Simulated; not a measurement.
Starting geometry of a relaxation: Ammonia (intended: SMILES N), every atom displaced at random, sigma 0.30 A.

```xyz
4

N     -0.1043     0.0663     0.5323
H     -0.6296    -0.5913    -0.4682
H     -0.3903     0.5942     0.0376
H      1.1242    -0.0692    -0.1017
```
Charge 0, spin multiplicity 1.

Calculation: PBE-D3(BJ)/def2-TZVP, restricted.

After 6 energy evaluations the energy has fallen by 116.8 kcal/mol and the intended bonds are there. Against the start: Newly counted as bonds: N1–H2 (1.31 → 1.02 Å), N1–H4 (1.39 → 1.02 Å). The end point (C3v): minimum.

Final geometry:
Bonds (Å): N1–H2 1.022, N1–H3 1.022, N1–H4 1.022; angles (°): H2–N1–H3 106.3, H2–N1–H4 106.3, H3–N1–H4 106.3.

Bonds are judged by distance (1.2 times the sum of covalent radii, 1.32 for bridging hydrogen, 1.5 where pieces are held stiffly; atoms across a flat four-ring of two O, N, S or halogen bridges, and doubly bridged s-block atoms, are not joined).
